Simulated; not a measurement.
Cartesian coordinates (Å):
```xyz
25

Zn    -0.0001    -0.0001    -0.0001
N      2.2417    -0.0507     0.0538
H      2.6892     0.8380     0.3307
H      2.6228    -0.7418     0.7201
H      2.6978    -0.2914    -0.8411
N      0.0608     2.2416    -0.0454
H      0.3435     2.6859     0.8431
H      0.7251     2.6221    -0.7388
H     -0.8337     2.7013    -0.2806
N     -0.0448     0.0551     2.2417
H      0.8463     0.3276     2.6871
H     -0.7317     0.7250     2.6240
H     -0.2890    -0.8384     2.6987
N     -2.2425    -0.0386     0.0357
H     -2.6940     0.8602     0.2705
H     -2.6862    -0.3155    -0.8549
H     -2.6323    -0.6999     0.7267
N      0.0299    -2.2424    -0.0437
H      0.2649    -2.6964     0.8537
H     -0.8622    -2.6833    -0.3203
H      0.7189    -2.6325    -0.7070
N     -0.0453     0.0348    -2.2423
H      0.8531     0.2652    -2.6968
H     -0.3277    -0.8548    -2.6847
H     -0.7047     0.7286    -2.6304
```
Charge +2, spin multiplicity 1.

Question: Give the total energy, HOMO and LUMO at the level PBE0-D3(BJ)/def2-TZVP // PBE-D3(BJ)/def2-SVP.

Answer: 
- total energy = -57630.13 eV
- HOMO = -15.83 eV
- LUMO = -7.61 eV
